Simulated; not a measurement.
Input (CCSD(T)/def2-SVPD):

Input:
```yaml
crystal:
  periodic: [false, false, false]
  atoms:
    - {symbol: C, position_ang: [0.01278651, 0.10878287, 0.77591448]}
    - {symbol: C, position_ang: [-0.01004020, 0.03731449, -0.57342092]}
    - {symbol: H, position_ang: [0.02491044, -0.93690889, 1.17613433]}
    - {symbol: H, position_ang: [-0.02531590, 0.94370798, -1.19774587]}
    - {symbol: H, position_ang: [-0.01607244, -0.88338326, -1.19334978]}
basis:
  gaussian:
    orbitals: def2-SVPD
total_charge: -1
magnetization: {spin_polarized: false}
correlation: {method: ccsd_t, electrons: outside_noble_gas}
```

Output:

```
Functional definition: HF
integrals: 0.04 GiB planned
643 factors; integrals over basis functions are off by at most 1.0e-3 eV
mean field: 0.11 GiB planned
mean field evaluation 1: about -2102.3253 eV, gradient 1.7e1 eV
mean field evaluation 2: about -2102.3264 eV, gradient 1.7e1 eV
mean field evaluation 4: about -2103.4864 eV, gradient 2.7e0 eV
mean field evaluation 8: about -2103.5276 eV, gradient 8.4e-4 eV
mean field evaluation 16: about -2103.5259 eV, gradient 2.6e-1 eV
mean field -2103.52758305 eV, -77.3032128549 hartree, gradient 1.1e-6 eV, S^2 0.000000; 0 other end points of the search recorded, 0 dependent functions left out
2 core orbitals not correlated
reference -2103.52758305 eV, -77.3032128549 hartree; 6, 6 occupied and 56, 56 virtual orbitals, 643 factors
second order -8.02003474 eV of doubles, -0.00000000 eV of singles
coupled cluster: 0.13 GiB planned
cycle   1  -8.38219289 eV  change   -3.6e-1 eV  update   7.4e-2
cycle   2  -8.64817733 eV  change   -2.7e-1 eV  update   2.5e-2
cycle   3  -8.70152381 eV  change   -5.3e-2 eV  update   1.3e-2
cycle   4  -8.70063912 eV  change    8.8e-4 eV  update   4.5e-3
cycle   5  -8.69984810 eV  change    7.9e-4 eV  update   2.3e-3
cycle   6  -8.69982555 eV  change    2.3e-5 eV  update   9.4e-4
cycle   7  -8.69973508 eV  change    9.0e-5 eV  update   4.3e-4
cycle   8  -8.69979977 eV  change   -6.5e-5 eV  update   2.0e-4
cycle   9  -8.69977146 eV  change    2.8e-5 eV  update   6.1e-5
cycle  10  -8.69975654 eV  change    1.5e-5 eV  update   2.8e-5
cycle  11  -8.69977410 eV  change   -1.8e-5 eV  update   9.9e-6
cycle  12  -8.69977453 eV  change   -4.3e-7 eV  update   3.9e-6
perturbative correction -0.37047847 eV, -0.0136148327 hartree
Total energy: -2112.59783605 eV, -77.6365385046 hartree
```
